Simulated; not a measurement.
Geometry (Å), basis def2-TZVP:
```xyz
8

C      0.04916     0.73665    -0.26701
O      0.19671     0.00422     0.96668
C      0.05646    -0.72449    -0.26994
H      0.95044     1.27334    -0.54624
H     -0.87496     1.28828    -0.39561
H     -0.86183    -1.28516    -0.40107
H      0.96322    -1.25095    -0.55114
H     -0.60112    -0.00068     1.53821
```

Output of a run of the program:

```
Functional definition: B3LYP
integrals: 0.03 GiB planned
731 factors; their error is unknown
mean field: 0.36 GiB planned
mean field evaluation 1: about -4183.6441 eV, gradient 7.6e1 eV
mean field evaluation 2: about -4174.5552 eV, gradient 1.0e2 eV
mean field evaluation 4: about -4194.6243 eV, gradient 6.4e0 eV
mean field evaluation 8: about -4194.6782 eV, gradient 5.1e-2 eV
mean field -4194.67824280 eV, -154.1515821679 hartree, gradient 2.6e-5 eV, S^2 0.000000; 0 other end points of the search recorded, 0 dependent functions left out
the calculation of the forces begins
reference -4194.67844203 eV, -154.1515894896 hartree; 12, 12 occupied and 111, 111 virtual orbitals, 731 factors
relax step   1: F+E_penalty+E_count = -4194.84491021 eV  Δ(F+E_penalty+E_count) = +0.000e0 eV  max|allowed force component| = 2.759e0 eV/Å  Δτ_max = 0.0000 Å  (26 SCF iters, accepted)
these checks for a lower state are left out or cut short: starts, cluster_reference, orbital_swaps, neighbouring_geometries, increment
integrals: 0.03 GiB planned
731 factors; their error is unknown
mean field: 0.36 GiB planned
mean field evaluation 16: about -4194.7663 eV, gradient 3.3e0 eV
mean field -4194.77454689 eV, -154.1551212778 hartree, gradient 1.7e-5 eV, S^2 0.000000; 0 other end points of the search recorded, 0 dependent functions left out
the calculation of the forces begins
reference -4194.77474554 eV, -154.1551285780 hartree; 12, 12 occupied and 111, 111 virtual orbitals, 731 factors
relax step   2: F+E_penalty+E_count = -4194.94108864 eV  Δ(F+E_penalty+E_count) = -9.618e-2 eV  max|allowed force component| = 1.825e0 eV/Å  Δτ_max = 0.0304 Å  (31 SCF iters, accepted)
these checks for a lower state are left out or cut short: starts, cluster_reference, orbital_swaps, neighbouring_geometries, increment
integrals: 0.03 GiB planned
731 factors; their error is unknown
mean field: 0.36 GiB planned
mean field -4194.82983164 eV, -154.1571529549 hartree, gradient 1.9e-5 eV, S^2 0.000000; 0 other end points of the search recorded, 0 dependent functions left out
the calculation of the forces begins
reference -4194.83002979 eV, -154.1571602368 hartree; 12, 12 occupied and 111, 111 virtual orbitals, 731 factors
relax step   3: F+E_penalty+E_count = -4194.99614376 eV  Δ(F+E_penalty+E_count) = -5.506e-2 eV  max|allowed force component| = 2.231e-1 eV/Å  Δτ_max = 0.0482 Å  (30 SCF iters, accepted)
these checks for a lower state are left out or cut short: starts, cluster_reference, orbital_swaps, neighbouring_geometries, increment
integrals: 0.03 GiB planned
731 factors; their error is unknown
mean field: 0.36 GiB planned
mean field evaluation 32: about -4194.8334 eV, gradient 5.6e-1 eV
mean field -4194.83382533 eV, -154.1572997203 hartree, gradient 1.9e-5 eV, S^2 0.000000; 0 other end points of the search recorded, 0 dependent functions left out
the calculation of the forces begins
reference -4194.83402302 eV, -154.1573069852 hartree; 12, 12 occupied and 111, 111 virtual orbitals, 731 factors
relax step   4: F+E_penalty+E_count = -4195.00029317 eV  Δ(F+E_penalty+E_count) = -4.149e-3 eV  max|allowed force component| = 1.217e-1 eV/Å  Δτ_max = 0.0181 Å  (31 SCF iters, accepted)
these checks for a lower state are left out or cut short: starts, cluster_reference, orbital_swaps, neighbouring_geometries, increment
integrals: 0.03 GiB planned
731 factors; their error is unknown
mean field: 0.36 GiB planned
mean field -4194.83528722 eV, -154.1573534439 hartree, gradient 1.9e-5 eV, S^2 0.000000; 0 other end points of the search recorded, 0 dependent functions left out
the calculation of the forces begins
reference -4194.83548458 eV, -154.1573606967 hartree; 12, 12 occupied and 111, 111 virtual orbitals, 731 factors
relax step   5: F+E_penalty+E_count = -4195.00185279 eV  Δ(F+E_penalty+E_count) = -1.560e-3 eV  max|allowed force component| = 4.107e-2 eV/Å  Δτ_max = 0.0206 Å  (32 SCF iters, accepted)
these checks for a lower state are left out or cut short: starts, cluster_reference, orbital_swaps, neighbouring_geometries, increment
integrals: 0.03 GiB planned
731 factors; their error is unknown
mean field: 0.36 GiB planned
mean field -4194.83538963 eV, -154.1573572075 hartree, gradient 1.9e-5 eV, S^2 0.000000; 0 other end points of the search recorded, 0 dependent functions left out
the calculation of the forces begins
reference -4194.83558703 eV, -154.1573644618 hartree; 12, 12 occupied and 111, 111 virtual orbitals, 731 factors
relax step   6: F+E_penalty+E_count = -4195.00194901 eV  Δ(F+E_penalty+E_count) = -9.623e-5 eV  max|allowed force component| = 1.148e-2 eV/Å  Δτ_max = 0.0024 Å  (33 SCF iters, accepted)
these checks for a lower state are left out or cut short: starts, cluster_reference, orbital_swaps, neighbouring_geometries, increment
integrals: 0.03 GiB planned
731 factors; their error is unknown
mean field: 0.36 GiB planned
mean field -4194.83540084 eV, -154.1573576194 hartree, gradient 1.9e-5 eV, S^2 0.000000; 0 other end points of the search recorded, 0 dependent functions left out
the calculation of the forces begins
reference -4194.83559825 eV, -154.1573648740 hartree; 12, 12 occupied and 111, 111 virtual orbitals, 731 factors
relax step   7: F+E_penalty+E_count = -4195.00196011 eV  Δ(F+E_penalty+E_count) = -1.109e-5 eV  max|allowed force component| = 1.007e-3 eV/Å  Δτ_max = 0.0014 Å  (32 SCF iters, accepted)
integrals: 0.03 GiB planned
731 factors; their error is unknown
mean field: 0.36 GiB planned
mean field evaluation 64: about -4194.8354 eV, gradient 1.9e-5 eV
mean field -4194.83540084 eV, -154.1573576194 hartree, gradient 1.9e-5 eV, S^2 0.000000; 1 other end points of the search recorded, 0 dependent functions left out
the calculation of the forces begins
reference -4194.83559825 eV, -154.1573648740 hartree; 12, 12 occupied and 111, 111 virtual orbitals, 731 factors
Total energy: -4195.00215751 eV, -154.1634858141 hartree
Atom 0 at     0.049330     0.734274    -0.317505 Å, force     0.000419     0.000532    -0.000226 eV/Å
Atom 1 at     0.215077     0.004318     1.012187 Å, force    -0.000052    -0.000006     0.000947 eV/Å
Atom 2 at     0.056716    -0.721971    -0.320409 Å, force     0.000368    -0.000514    -0.000244 eV/Å
Atom 3 at     0.956287     1.283143    -0.530460 Å, force    -0.000676    -0.000335    -0.000615 eV/Å
Atom 4 at    -0.887783     1.271197    -0.386499 Å, force     0.000796     0.000475     0.000555 eV/Å
Atom 5 at    -0.874904    -1.268091    -0.391568 Å, force     0.000809    -0.000471     0.000573 eV/Å
Atom 6 at     0.969188    -1.260759    -0.535534 Å, force    -0.000657     0.000329    -0.000613 eV/Å
Atom 7 at    -0.605841    -0.000904     1.543678 Å, force    -0.001007    -0.000010    -0.000377 eV/Å
Dipole moment:    -0.322549    -0.001528    -0.053819 e Å
```

**Question.** Write an input that produces this run.

**Answer.** Several could match; the one computed here: 
Input:
```yaml
crystal:
  periodic: [false, false, false]
  atoms:
    - {symbol: C, position_ang: [0.04916121, 0.73664608, -0.26701070]}
    - {symbol: O, position_ang: [0.19671185, 0.00421919, 0.96667960]}
    - {symbol: C, position_ang: [0.05645727, -0.72449058, -0.26993696]}
    - {symbol: H, position_ang: [0.95043661, 1.27333972, -0.54623695]}
    - {symbol: H, position_ang: [-0.87496304, 1.28827861, -0.39560608]}
    - {symbol: H, position_ang: [-0.86183415, -1.28515595, -0.40107058]}
    - {symbol: H, position_ang: [0.96322360, -1.25095369, -0.55113550]}
    - {symbol: H, position_ang: [-0.60112304, -0.00067535, 1.53820766]}
basis:
  gaussian:
    orbitals: def2-TZVP
hamiltonian:
  xc: b3lyp
  dispersion: d3bj
total_charge: 1
relax: {f_tol: 0.002, max_steps: 150}
```
